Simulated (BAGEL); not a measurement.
**C3H3N (SMILES C=CC#N): HF/STO-3G (density fitting with cc-pvqz-jkfit)**

Aim: the energy change on altering one bond length of C3H3N at HF/STO-3G (density fitting with cc-pvqz-jkfit), from 2 runs. 

Program for the calculation: BAGEL 1.2.2.

1 further run of the same task is left out (set aside as unsound or not needed). Runs told in other sessions of the task aren't counted.

## (1) Starting point

The species is C3H3N (7 atoms), meant as a singlet with charge 0. As SMILES, `C=CC#N`. The coordinates come from a PBE0-D4/def2-TZVP relaxation.

Bond lengths: C1–C2 1.329 Å, C2–C3 1.423 Å, C3–N4 1.152 Å, C1–H5 1.083 Å, C1–H6 1.083 Å, C2–H7 1.085 Å. Angles: C1–C2–C3 122.7°, C2–C3–N4 178.9°, C1–C2–H7 121.5°, C3–C2–H7 115.8°, C2–C1–H5 121.6°, C2–C1–H6 120.6°, H5–C1–H6 117.9°.

## (2) A single-point energy at HF/STO-3G (density fitting with cc-pvqz-jkfit)

Contents of hf.json:

```json
{ "bagel" : [

{
  "title" : "molecule",
  "basis" : "sto-3g",
  "df_basis" : "cc-pvqz-jkfit",
  "angstrom" : true,
  "geometry" : [
    { "atom" : "C", "xyz" : [      -0.540840,       0.829550,      -0.350560 ] },
    { "atom" : "C", "xyz" : [       0.371580,       0.105220,       0.289410 ] },
    { "atom" : "C", "xyz" : [       0.413320,      -1.315880,       0.218830 ] },
    { "atom" : "N", "xyz" : [       0.465120,      -2.465750,       0.175380 ] },
    { "atom" : "H", "xyz" : [      -1.304630,       0.366690,      -0.963300 ] },
    { "atom" : "H", "xyz" : [      -0.540500,       1.909410,      -0.272510 ] },
    { "atom" : "H", "xyz" : [       1.135950,       0.570750,       0.902750 ] }
  ]
},

{
  "title" : "hf"
},

{
  "title" : "print",
  "file" : "orbitals.molden",
  "orbitals" : true
}

]}
```

Launch:

```console
$ BAGEL_NUM_THREADS=1 BAGEL hf.json > hf.out
```

Standard output:

```text
* using 1 threads per process

  ===============================================================
  ===============================================================

  *** Geometry ***

  { "atom" : "C", "xyz" : [     -1.022039,      1.567622,     -0.662462 ] },
  { "atom" : "C", "xyz" : [      0.702184,      0.198837,      0.546906 ] },
  { "atom" : "C", "xyz" : [      0.781062,     -2.486653,      0.413529 ] },
  { "atom" : "N", "xyz" : [      0.878949,     -4.659592,      0.331420 ] },
  { "atom" : "H", "xyz" : [     -2.465393,      0.692944,     -1.820373 ] },
  { "atom" : "H", "xyz" : [     -1.021397,      3.608262,     -0.514969 ] },
  { "atom" : "H", "xyz" : [      2.146634,      1.078561,      1.705950 ] },

  Number of auxiliary basis functions:      577

  Since a DF basis is specified, we compute 2- and 3-index integrals:
    o Being stored without compression. Storage requirement is 0.002 GB

  Number of basis functions:       23
  Number of electrons      :       28

    * METHOD: MOLECULE                             0.27

  *** RHF ***

  === Nuclear Repulsion ===
    90.5293706543

      * DIIS with orbital gradients will be used.

  === RHF iteration (sto-3g) ===
      0       -167.50013826          0.03061879           0.01
      1       -167.54063605          0.02793491           0.01
      2       -167.62457263          0.00189580           0.01
      3       -167.62565925          0.00054242           0.01
      4       -167.62572803          0.00017244           0.01
      5       -167.62573573          0.00004315           0.01
      6       -167.62573644          0.00000841           0.01
      7       -167.62573646          0.00000189           0.01
      8       -167.62573646          0.00000100           0.01
      9       -167.62573646          0.00000055           0.01
     10       -167.62573646          0.00000027           0.01
     11       -167.62573646          0.00000007           0.01
     12       -167.62573646          0.00000002           0.01
     13       -167.62573646          0.00000001           0.01
    * SCF iteration converged.

    * Permanent dipole moment:
           (    0.165231,    -1.247945,     0.035528) a.u.

    * METHOD: HF                                   0.24

    * METHOD: PRINT                                0.00

  ===============================================================
```

Run time: 0.65 s. Hardware: 1 thread of Arm Neoverse V1, shared host.

## (3) The distorted shape

Contents of hf.json:

```json
{ "bagel" : [

{
  "title" : "molecule",
  "basis" : "sto-3g",
  "df_basis" : "cc-pvqz-jkfit",
  "angstrom" : "true",
  "geometry" : [
    { "atom" : "C", "xyz" : [   -0.814541,    1.046829,   -0.542533 ] },
    { "atom" : "C", "xyz" : [    0.371580,    0.105220,    0.289410 ] },
    { "atom" : "C", "xyz" : [    0.413320,   -1.315880,    0.218830 ] },
    { "atom" : "N", "xyz" : [    0.465120,   -2.465750,    0.175380 ] },
    { "atom" : "H", "xyz" : [   -1.578331,    0.583969,   -1.155273 ] },
    { "atom" : "H", "xyz" : [   -0.814201,    2.126689,   -0.464483 ] },
    { "atom" : "H", "xyz" : [    1.135950,    0.570750,    0.902750 ] }
  ]
},
{ "title" : "hf" },
{ "title" : "print", "file" : "orbitals.molden", "orbitals" : "true" }

]}
```

Launch:

```console
$ BAGEL_NUM_THREADS=1 BAGEL hf.json > hf.out
```

Standard output:

```text
* using 1 threads per process

  ===============================================================
  ===============================================================

  *** Geometry ***

  { "atom" : "C", "xyz" : [     -1.539259,      1.978220,     -1.025239 ] },
  { "atom" : "C", "xyz" : [      0.702184,      0.198837,      0.546906 ] },
  { "atom" : "C", "xyz" : [      0.781062,     -2.486653,      0.413529 ] },
  { "atom" : "N", "xyz" : [      0.878949,     -4.659592,      0.331420 ] },
  { "atom" : "H", "xyz" : [     -2.982613,      1.103541,     -2.183150 ] },
  { "atom" : "H", "xyz" : [     -1.538617,      4.018860,     -0.877746 ] },
  { "atom" : "H", "xyz" : [      2.146634,      1.078561,      1.705950 ] },

  Number of auxiliary basis functions:      577

  Since a DF basis is specified, we compute 2- and 3-index integrals:
    o Being stored without compression. Storage requirement is 0.002 GB

  Number of basis functions:       23
  Number of electrons      :       28

    * METHOD: MOLECULE                             0.27

  *** RHF ***

  === Nuclear Repulsion ===
    84.5786122449

      * DIIS with orbital gradients will be used.

  === RHF iteration (sto-3g) ===
      0       -167.34516813          0.03079187           0.01
      1       -167.39305222          0.02809959           0.01
      2       -167.48224776          0.00234981           0.01
      3       -167.48378045          0.00110134           0.01
      4       -167.48395021          0.00038999           0.01
      5       -167.48397543          0.00007818           0.01
      6       -167.48397760          0.00003035           0.01
      7       -167.48397795          0.00001337           0.02
      8       -167.48397802          0.00000693           0.01
      9       -167.48397804          0.00000324           0.01
     10       -167.48397804          0.00000102           0.01
     11       -167.48397804          0.00000049           0.01
     12       -167.48397804          0.00000016           0.01
     13       -167.48397804          0.00000010           0.01
     14       -167.48397804          0.00000004           0.01
     15       -167.48397804          0.00000001           0.01
     16       -167.48397804          0.00000001           0.01
    * SCF iteration converged.

    * Permanent dipole moment:
           (    0.317991,    -1.419275,     0.139070) a.u.

    * METHOD: HF                                   0.28

    * METHOD: PRINT                                0.00

  ===============================================================
```

It took 0.69 s on 1 thread of Arm Neoverse V1, shared host.

## (4) Outcome

Level: HF/STO-3G (density fitting with cc-pvqz-jkfit).

```
                                                         quantity          value
                                        first shape: total energy  -167.62574 Eh
                                       first shape: dipole moment         3.20 D
                                         first shape: HOMO energy       -9.16 eV
                                         first shape: LUMO energy        6.09 eV
                                       first shape: HOMO–LUMO gap       15.26 eV
                                    distorted shape: total energy  -167.48398 Eh
                                   distorted shape: dipole moment         3.71 D
                                     distorted shape: HOMO energy       -6.69 eV
                                     distorted shape: LUMO energy        3.81 eV
                                   distorted shape: HOMO–LUMO gap       10.50 eV
energy change with the C1–C2 bond stretched from 1.329 to 1.728 Å       3.857 eV
```

In words: With the C1–C2 bond stretched from 1.329 to 1.728 Å the energy rises by 3.86 eV (372 kJ/mol). The first shape isn't relaxed at this level, so the change isn't measured from a minimum. The minimal basis adds a large error of its own.
